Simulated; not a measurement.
Geometry (Å), basis def2-TZVPD:
```xyz
5

C      0.00053     0.00127     0.33944
H      0.00225     0.00533     1.42969
F      0.00599     1.25541    -0.13307
F      1.08435    -0.63379    -0.12773
F     -1.09094    -0.62306    -0.12434
```

Output of a run of the program:

```
WARN dft: RAYON_NUM_THREADS=4 ignored (pool sized by the plan → 4); use --threads N
Functional definition: LC-wPBE
integrals: 0.07 GiB planned
816 factors; their error is unknown
integrals: 0.11 GiB planned
271 factors; integrals over basis functions are off by at most 2.9e-5 eV
mean field: 0.66 GiB planned
mean field evaluation 1: about -9200.5570 eV, gradient 4.4e1 eV
mean field evaluation 2: about -9200.4494 eV, gradient 4.9e1 eV
mean field evaluation 4: about -9203.2530 eV, gradient 4.9e-1 eV
mean field evaluation 8: about -9203.2548 eV, gradient 3.4e-2 eV
mean field evaluation 16: about -9203.2408 eV, gradient 3.5e-5 eV
mean field -9203.24084513 eV, -338.2128628778 hartree, gradient 3.5e-5 eV, S^2 0.000000; 0 other end points of the search recorded, 0 dependent functions left out
the calculation of the forces begins
reference -9203.24084514 eV, -338.2128628781 hartree; 17, 17 occupied and 149, 149 virtual orbitals, 816 factors
Total energy: -9203.24084514 eV, -338.2128628781 hartree
Atom 0 at     0.000535     0.001266     0.339436 Å, force    -0.000449    -0.001099    -0.284935 eV/Å
Atom 1 at     0.002251     0.005331     1.429692 Å, force     0.000071     0.000170     0.044789 eV/Å
Atom 2 at     0.005986     1.255415    -0.133074 Å, force    -0.001349    -0.299087     0.081161 eV/Å
Atom 3 at     1.084346    -0.633791    -0.127728 Å, force    -0.258545     0.151288     0.079897 eV/Å
Atom 4 at    -1.090938    -0.623060    -0.124343 Å, force     0.260273     0.148728     0.079089 eV/Å
Dipole moment:     0.000540     0.001280     0.343071 e Å
```

Problem. Write an input that produces this run.

Solution. Several could match; the one computed here: 
Input:
```yaml
crystal:
  periodic: [false, false, false]
  atoms:
    - {symbol: C, position_ang: [0.00053452, 0.00126565, 0.33943617]}
    - {symbol: H, position_ang: [0.00225136, 0.00533085, 1.42969220]}
    - {symbol: F, position_ang: [0.00598628, 1.25541479, -0.13307438]}
    - {symbol: F, position_ang: [1.08434551, -0.63379114, -0.12772827]}
    - {symbol: F, position_ang: [-1.09093829, -0.62305973, -0.12434282]}
basis:
  gaussian:
    orbitals: def2-TZVPD
hamiltonian:
  xc: {name: LC-wPBE}
output: {forces: true}
```
